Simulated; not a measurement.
in.yaml

```yaml
crystal:
  periodic: [false, false, false]
  atoms:
    - {symbol: Si, position_ang: [0.000000, -0.069010, 0.427990]}
    - {symbol: C, position_ang: [0.000000, -0.069010, -1.392266]}
    - {symbol: H, position_ang: [0.000000, 4.026760, 3.366757]}
    - {symbol: H, position_ang: [0.000000, -1.281499, 1.297966]}
basis:
  gaussian: {orbitals: cc-pVDZ}
correlation: {active_space: {window: {electrons: 4, orbitals: 4}}}
scf: {lower_state_search: full}
magnetization: {spin_polarized: true, initial_magnetization: 2}
```

```sh
$ dft run in.yaml --threads 1 --pin off --events-out ev --progress --plain --max-ram 2393MiB
```

Q: What does the program do with this input?

A: Refused. The input was made wrong on purpose (active space on unrestricted orbitals), so the run isn't a sound calculation of what was asked.
```
Error: invalid value for `correlation.active_space`: it starts from restricted Hartree–Fock orbitals; set hamiltonian.xc: hf without magnetization.spin_polarized
```

Time and hardware: the calculation behind this (4 atoms in its input) lasted 0.03 s of wall time on one thread of Arm Neoverse N1. The host was shared, so the time is rough. The program was a development build.
